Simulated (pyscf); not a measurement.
`[OH][BH][CH2][CH2][OH]` → `[CH2]=[CH][OH]` + `[BH2][OH]` (multi-bond step; singlet surface; B–C, C–H, C–H broken, B–H, C–H formed). Optimised with ωB97X-D3(BJ)/def2-SVP in PySCF. Energies in kcal/mol from the reactant's lowest minimum found.

| level | barrier | reaction energy |
|---|---|---|
| ωB97X-D3(BJ)/def2-TZVP | [?] | +30.8 |
| PBE/def2-TZVP | 94.0 | +26.7 |
| r²SCAN/def2-TZVP | 97.5 | +28.7 |
| M06-2X/def2-TZVP | 100.9 | +29.0 |
| ωB97M-D3(BJ)/def2-TZVP | [?] | [?] |
| HF/def2-TZVP | 99.1 | +22.9 |

Problem. Some entries are withheld; supply them.

Solution. 
- ωB97X-D3(BJ)/def2-TZVP, barrier: 100.8
- ωB97M-D3(BJ)/def2-TZVP, barrier: 98.1
- ωB97M-D3(BJ)/def2-TZVP, reaction energy: +28.8

The functionals in the table span 6.9 kcal/mol in this barrier, from PBE to M06-2X. On the product side the descent ends in a complex, 5.5 kcal/mol under the separated species and 75.4 kcal/mol under the saddle at ωB97X-D3(BJ)/def2-TZVP. The products may also form a dative adduct at H₂B–OH; it and routes through it were not searched. HO–BH–CH₂–CH₂–OH lies 52.9 kcal/mol over its isomer H₃C–CH₂–B(OH)–OH (electronic energy, ωB97M-D3(BJ)). H₂C=CH–OH lies 10.4 kcal/mol over its isomer H₃C–CH=O (electronic energy, ωB97M-D3(BJ)). This saddle moves a hydrogen from the carbon next to boron to boron, and another between the carbons. It is not the usual four-centre retro-hydroboration, which passes a hydrogen from the C–OH carbon straight to boron, gives the same products and should lie far lower; so the barrier here is not that of the easiest route.
